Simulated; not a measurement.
Born–Oppenheimer molecular dynamics of F2H2Si (5 atoms, charge 0, multiplicity 1). It goes on from the last frame of an earlier run, with new velocities.

All numbers below come from RKS PBE0-D4/def2-SVP.

```yaml
ensemble: NVT, Nosé–Hoover chain
time_step: 0.5 fs
steps_asked: 166
set_temperature: 3000 K
thermostat: time constant 100 fs, chain length 3 (defaults)
seed: 1862
```

First frame:

```xyz
5
Properties=species:S:1:pos:R:3
Si -0.036 -0.054 0.032
H 0.018 0.053 1.506
F 1.497 0.046 -0.546
F -0.704 1.304 -0.543
H -0.791 -1.234 -0.433
```

Question: What does the run give?

Answer: The run went to its last step.

```
steps done                                               : 166
time covered                                             : 83 fs
mean temperature over the second half                    : 1690 K
spread of the potential energy over the second half      : 52.4 meV per atom
mean potential energy of the second half above the start : 129.1 meV per atom
```

The conserved energy stayed within 1.9 meV per atom of its start (net change 0.61 meV per atom), so the integration is sound. The mean temperature of the second half is 44 % below the set value. A run of 0.083 ps of so small a system gives no equilibrium averages.

Question: What happens to the structure?

Answer: The same pairs are bonded in the first frame and the last. Pairs count as bonded within 1.25 times the sum of covalent radii (0.12 Å more for H–H). This is one draw of velocities; another would differ in detail.

Question: How do temperature and energy run in time?

Answer: 
| time (fs) | T (K) | potential energy less start (eV) | conserved less start (meV/atom) |
| --- | --- | --- | --- |
| 0 | 3000 | 0.000 | 0.00 |
| 2.5 | 1594 | 0.552 | 1.31 |
| 5 | 1857 | 0.445 | 0.36 |
| 7.5 | 1758 | 0.486 | 0.64 |
| 10 | 794 | 0.862 | 0.98 |
| 12.5 | 877 | 0.831 | 1.08 |
| 15 | 1902 | 0.431 | 0.09 |
| 17.5 | 799 | 0.867 | 1.30 |
| 20 | 1302 | 0.669 | 0.39 |
| 22.5 | 1423 | 0.627 | 0.67 |
| 25 | 751 | 0.892 | 1.04 |
| 27.5 | 1180 | 0.728 | 1.04 |
| 30 | 2351 | 0.275 | 0.16 |
| 32.5 | 1441 | 0.640 | 1.25 |
| 35 | 1991 | 0.428 | 0.41 |
| 37.5 | 2117 | 0.388 | 0.59 |
| 40 | 1151 | 0.772 | 1.14 |
| 42.5 | 1605 | 0.600 | 0.99 |
| 45 | 2718 | 0.174 | 0.14 |
| 47.5 | 1633 | 0.611 | 1.39 |
| 50 | 2491 | 0.282 | 0.30 |
| 52.5 | 2674 | 0.226 | 0.53 |
| 55 | 1363 | 0.748 | 1.16 |
| 57.5 | 1372 | 0.750 | 1.04 |
| 60 | 2221 | 0.428 | 0.29 |
| 62.5 | 960 | 0.932 | 1.12 |
| 65 | 1337 | 0.788 | 0.60 |
| 67.5 | 2137 | 0.490 | 0.45 |
| 70 | 1047 | 0.928 | 1.18 |
| 72.5 | 1056 | 0.930 | 1.09 |
| 75 | 1990 | 0.578 | 0.49 |
| 77.5 | 1148 | 0.920 | 0.81 |
| 80 | 1052 | 0.964 | 0.96 |
| 82.5 | 2007 | 0.607 | 0.42 |

The run took 3.1 min on 1 thread of Arm Neoverse V1 (shared host), peak memory 0.086 GiB.
